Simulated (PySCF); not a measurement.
Work out the structure from these simulated measurements.

Formula: C2H2N2.

| Property | Result |
| --- | --- |
| Triplet | lowest triplet excitation (Tamm–Dancoff): 3.93 eV [TDA wB97X-D/def2-SVPD] |
| NMR, other nuclei | isotropic shieldings of nuclei other than C and H, by class: -155 (1 N), -54 (1 N) ppm [GIAO PBE0/pcSseg-1] |
| Dipole | 1.44 D [wB97X-D/def2-SVPD] |
| Valence photoelectron | vertical ionisation energy: 11.59 eV [ΔSCF wB97X-D/def2-SVPD] |
| 13C NMR | chemical shifts (computed TMS as zero) by class: 150.6 (1 C), 117.4 (1 C) ppm [GIAO PBE0/pcSseg-1] |
| UV, first state | lowest singlet excitation: 4.78 eV (260 nm, f = 0.005) [TDDFT wB97X-D/def2-SVPD] |
| Rotational structure | rotational constants A, B, C: 54.458, 5.077, 4.644 GHz [PBE0-D3(BJ)/def2-SVP] |

The electronic properties come from PySCF, for the isolated species, density fitting. Levels stand in brackets. Isolated species at its PBE0-D3(BJ)/def2-SVP geometry, gas phase. NMR classes are plain means over equivalent atoms (diastereotopic ones count apart unless rotation or inversion swaps them), as if these changed places fast.

Question: What is the compound? Reason from the data.

Answer: Numbering: `[H]/[N:2]=[CH:3]\[C:4]#[N:5]`. Its formula, C2H2N2, gives 3 degrees of unsaturation: 0 rings and 3 π bonds in the structure found. 2 carbons fall into 2 classes; from least to most shielded: imine carbon [C3] (150.6 ppm), nitrile carbon [C4] (117.4 ppm). The other shieldings belong to: -155 ppm, imine nitrogen [N2]; -54 ppm, nitrile nitrogen [N5]. S1 is mainly HOMO→LUMO (weight 0.98); the largest Löwdin shares of the orbital it empties are 0.65 on the imine nitrogen, 0.13 on the imine carbon, 0.07 on the N–H hydrogen and 0.06 on the nitrile carbon, of the orbital it fills 0.34 on the imine nitrogen, 0.28 on the imine carbon, 0.17 on the nitrile nitrogen and 0.15 on the nitrile carbon. The optimised geometry has point group Cs and is an asymmetric top. Structure: `[H]/N=C\C#N` (C-cyanomethanimine). Computed isomers that give other values at the same levels: `C=NC#N` (rotational constant A: 69.604 GHz; this holds for the one conformer computed); `[H]/N=C/C#N` (rotational constant A: 63.229 GHz; this holds for the one conformer computed). The assignments are read from this structure; whether some other isomer fits the data as well wasn't checked.

Wall-clock times with 6 atoms in the input: PBE0/pcSseg-1 NMR shielding, 3 s; PBE0-D3(BJ)/def2-SVP geometry optimisation (3 runs), 9.2 to 10 s each; TDDFT wB97X-D/def2-SVPD, 16 s. They ran on one thread of Arm Neoverse V1 (where recorded). This isn't a like-for-like benchmark. Some hosts were shared with other jobs, which can slow a run.
